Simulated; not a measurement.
Reaction: C4H6 (SMILES C#CCC) → C2H (SMILES [C]#C, doublet) + C2H5 (SMILES [CH2]C, doublet) (the C-C bond breaks)
Each species at its own B3LYP-D3(BJ)/def2-TZVP minimum.

Quantity: bond dissociation energy (0 K, harmonic B3LYP-D3(BJ) zero-point energies), in kcal/mol. Open shells are spin-unrestricted; no spin-orbit coupling. CBS(X,Y): correlation extrapolated as X^-3, Hartree-Fock from the larger set. A bracket is a step between two methods taken in the basis named. The functionals are non-relativistic, so their misses hold any scalar relativity. Double hybrids freeze cores in their MP2 part. '+ core + X2C': CCSD(T) terms for core correlation (cc-pwCVTZ) and scalar relativity (cc-pVTZ-DK). The UHF reference of C2H ([C]#C, doublet) is spin-contaminated (<S^2> up to 0.36 over the pure value in the sets run).

CCSD(T)/CBS(cc-pVTZ,cc-pVQZ) + [CCSDT(Q) - CCSD(T)]/cc-pVDZ + core + X2C gives 123.0 kcal/mol.

Task: How far off this value is PBE/def2-TZVPD, in which direction, and which of these levels come nearer: B3LYP/def2-TZVPD, wB97M-V/def2-TZVPD, B2PLYP/def2-TZVPD, CCSD(T)/CBS(cc-pVTZ,cc-pVQZ) + core + X2C?

Result: PBE gives 122.8 kcal/mol, 0.2 kcal/mol below it. Differences of the others: B3LYP/def2-TZVPD -3.8; wB97M-V/def2-TZVPD 3.3; B2PLYP/def2-TZVPD -0.7; CCSD(T)/CBS(cc-pVTZ,cc-pVQZ) + core + X2C 0.8 kcal/mol. Nearer than PBE: none.
